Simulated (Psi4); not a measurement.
**U-r2SCAN/STO-3G (sweep point 1) run of HO2 (hydroperoxy)**

What is the vertical doublet–quartet gap of HO2 (hydroperoxy) at U-r2SCAN/STO-3G (sweep point 1)? 

Program for the calculation: Psi4 1.11.

### Step 1. The structure to begin with

HO2: 3 atoms, total charge 0, spin state doublet. As SMILES, `[O]O`. The shape is that of a PBE0-D4/def2-TZVP optimisation.

Bond lengths: O1–O2 1.309 Å, O2–H3 0.975 Å. Angles: O1–O2–H3 105.8°.

### Step 2. The energy at U-r2SCAN/STO-3G (sweep point 1)

The input, job.inp:

```
memory 1600 mb

molecule molecule1 {
  0 2
  O     -0.67113623     1.78002752    -0.16752422
  O     -0.46211363    -0.67916757    -0.32586437
  H      1.13324986    -1.10085995     0.49338859
  units bohr
  symmetry c1
}

set reference uks
set puream true
set scf_type pk
set dft_radial_points 99
set dft_spherical_points 590
set maxiter 100

E, wfn = energy("r2scan/STO-3G", return_wfn=True)
print_variables()
```

On the command line:

```console
$ psi4 -i job.inp -o job.out -n 1
```

job.out, shortened:

```text
[...]
  Running in c1 symmetry.
[...]
  Nuclear repulsion =   32.530556958490422
[...]
  Multiplicity = 2
[...]
  Nalpha       = 9
  Nbeta        = 8
[...]
    Number of basis functions: 11
[...]
   @UKS iter   1:  -148.74312660007010   -6.03088e-01   2.32309e-02 ADIIS/DIIS
[...]
   @UKS iter   8:  -148.79115711955436   -1.17369e-08   7.86572e-07 DIIS
[...]
   @S^2 Observed:                7.506838573E-01
[...]
    Orbital Energies [Eh]
    ---------------------
    Alpha Occupied:
       1A    -18.811158     2A    -18.695012     3A     -1.081964
       4A     -0.736385     5A     -0.413942     6A     -0.312285
       7A     -0.297698     8A     -0.099497     9A     -0.087753
    Alpha Virtual:
      10A      0.256524    11A      0.318476
    Beta Occupied:
       1A    -18.806553     2A    -18.681336     3A     -1.058196
       4A     -0.694648     5A     -0.395918     6A     -0.281698
[...]
  @UKS Final Energy:  -148.79115711955436
   => Energetics <=
    Nuclear Repulsion Energy =             32.5305569584904219
    One-Electron Energy =                -270.4781745452687574
    Two-Electron Energy =                 106.7038534382560329
    DFT Exchange-Correlation Energy =     -17.5473929710320427
    Empirical Dispersion Energy =           0.0000000000000000
    VV10 Nonlocal Energy =                  0.0000000000000000
    Total Energy =                       -148.7911571195543559
[...]
 Multipole Moments:
 ------------------------------------------------------------------------------------
     Multipole            Electronic (a.u.)      Nuclear  (a.u.)        Total (a.u.)
 ------------------------------------------------------------------------------------
 L = 1.  Multiply by 2.5417464519 to convert [e a0] to [Debye]
 Dipole X            :         -0.3133715            0.8880226            0.5746511
 Dipole Y            :          0.4520058           -0.7976444           -0.3456386
 Dipole Z            :         -0.0000000           -0.0000000           -0.0000000
 Magnitude           :                                                    0.6705892
[...]
```

Wall time 9.7 s (1 thread of Intel Xeon at 2.70GHz, shared host); peak memory 0.34 GiB.

### Step 3. The quartet

The input, calc.inp:

```
memory 1600 mb

molecule {
  0 4
  O     -0.67113623     1.78002752    -0.16752422
  O     -0.46211363    -0.67916757    -0.32586437
  H      1.13324986    -1.10085995     0.49338859
  units bohr
  symmetry c1
}

set {
  basis                STO-3G
  reference            uks
  puream               true
  scf_type             pk
  dft_radial_points    99
  dft_spherical_points 590
  maxiter              100
}

e, wfn = energy('r2scan', return_wfn=True)
print_variables()
```

On the command line:

```console
$ psi4 -i calc.inp -o calc.out -n 1
```

calc.out, shortened:

```text
[...]
  Running in c1 symmetry.
[...]
  Nuclear repulsion =   32.530556958490422
[...]
  Multiplicity = 4
[...]
  Nalpha       = 10
  Nbeta        = 7
[...]
    Number of basis functions: 11
[...]
   @UKS iter   1:  -148.51254344038884   -3.72504e-01   5.71461e-03 ADIIS/DIIS
[...]
   @UKS iter   8:  -148.51734022328893   -2.93184e-09   8.05960e-07 DIIS
[...]
   @S^2 Observed:                3.750979837E+00
[...]
    Orbital Energies [Eh]
    ---------------------
    Alpha Occupied:
       1A    -18.710111     2A    -18.684397     3A     -1.057560
       4A     -0.752705     5A     -0.418244     6A     -0.317401
       7A     -0.301910     8A     -0.180801     9A     -0.096764
      10A      0.232812
    Alpha Virtual:
      11A      0.332130
    Beta Occupied:
       1A    -18.672309     2A    -18.661080     3A     -0.961308
[...]
  @UKS Final Energy:  -148.51734022328893
   => Energetics <=
    Nuclear Repulsion Energy =             32.5305569584904219
    One-Electron Energy =                -270.6713843371238113
    Two-Electron Energy =                 107.2819022447154822
    DFT Exchange-Correlation Energy =     -17.6584150893709975
    Empirical Dispersion Energy =           0.0000000000000000
    VV10 Nonlocal Energy =                  0.0000000000000000
    Total Energy =                       -148.5173402232889259
[...]
 Multipole Moments:
 ------------------------------------------------------------------------------------
     Multipole            Electronic (a.u.)      Nuclear  (a.u.)        Total (a.u.)
 ------------------------------------------------------------------------------------
 L = 1.  Multiply by 2.5417464519 to convert [e a0] to [Debye]
 Dipole X            :         -0.5509817            0.8880226            0.3370409
 Dipole Y            :          0.7105939           -0.7976444           -0.0870506
 Dipole Z            :          0.0000000           -0.0000000            0.0000000
 Magnitude           :                                                    0.3481010
[...]
```

It took 7.8 s on 1 thread of Intel Xeon at 2.70GHz, shared host; peak memory 0.34 GiB.

### Step 4. What came out

Level: U-r2SCAN/STO-3G (sweep point 1).

```
                                        quantity          value
                           doublet: total energy  -148.79116 Eh
                          doublet: dipole moment         1.70 D
     doublet: HOMO energy (highest over α and β)       -1.73 eV
      doublet: LUMO energy (lowest over α and β)        0.65 eV
                                   doublet: ⟨S²⟩          0.751
                           quartet: total energy  -148.51734 Eh
                          quartet: dipole moment         0.88 D
                                   quartet: ⟨S²⟩          3.751
vertical energy of the quartet above the doublet       7.451 eV
```

What this shows: At this shape the quartet lies 7.45 eV (172 kcal/mol) above the doublet. In a minimal basis such a difference can be off by several eV, whatever the method.
